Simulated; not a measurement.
A run for the program: R-BHLYP/def2-TZVPPD on NH3 (SMILES N) with ghost functions. Files ending in .json are basis or fitting sets from the Basis Set Exchange.

Input:
```yaml
crystal:
  periodic: [false, false, false]
  atoms:
    - {symbol: N, position_ang: [-0.08041426, 0.07487242, 3.46588478]}
    - {symbol: H, position_ang: [-0.90296206, -0.51534139, 3.40895810]}
    - {symbol: H, position_ang: [0.61923088, -0.42665791, 4.00085435]}
    - {symbol: H, position_ang: [-0.33352035, 0.90198183, 3.99415276]}
basis:
  gaussian:
    orbitals: def2-TZVPPD.json
    ghost_atoms:
      - {symbol: N, position_ang: [-0.20289106, -0.03619853, 0.25073189]}
      - {symbol: H, position_ang: [0.01978596, 0.13166488, 1.23082627]}
      - {symbol: H, position_ang: [0.61315511, -0.45501647, -0.18129993]}
      - {symbol: H, position_ang: [-0.33970917, 0.86601874, -0.19108999]}
hamiltonian:
  xc: {name: BHLYP}
scf: {lower_state_search: off}
```

Output:

```
WARN dft: RAYON_NUM_THREADS=2 ignored (pool sized by the plan → 2); use --threads N
Functional definition: BHLYP
these checks for a lower state are left out or cut short: stability, starts, cluster_reference, orbital_swaps, neighbouring_geometries, increment
integrals: 0.04 GiB planned
703 factors; their error is unknown
mean field: 0.54 GiB planned
mean field evaluation 1: about -1534.8091 eV, gradient 4.6e1 eV
mean field evaluation 2: about -1533.9737 eV, gradient 4.9e1 eV
mean field evaluation 4: about -1538.7631 eV, gradient 1.3e-1 eV
mean field evaluation 8: about -1538.7725 eV, gradient 2.5e-1 eV
mean field evaluation 16: about -1538.7725 eV, gradient 2.4e-6 eV
mean field -1538.77253293 eV, -56.5488475675 hartree, gradient 2.4e-6 eV, S^2 0.000000; 0 other end points of the search recorded, 0 dependent functions left out
reference -1538.77266025 eV, -56.5488522467 hartree; 5, 5 occupied and 171, 171 virtual orbitals, 703 factors
Total energy: -1538.77266025 eV, -56.5488522467 hartree
Checks for a lower state left out: stability, starts, cluster_reference, orbital_swaps, neighbouring_geometries, increment
```

Self-consistency was reached.

Cost: around 0.6 core-seconds (rough).
